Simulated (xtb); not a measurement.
xtb input:

```bash
xtb mol.xyz --gfn 1 --sp --chrg -1 --uhf 0
```
mol.xyz:
```
2

S     -0.00000000    -0.00000000    -0.07935692
H      0.00000000     0.00000000     1.26971067
```

### Question
What final total energy does it print?

### Answer
-4.37455 Eh (GFN1-xTB).
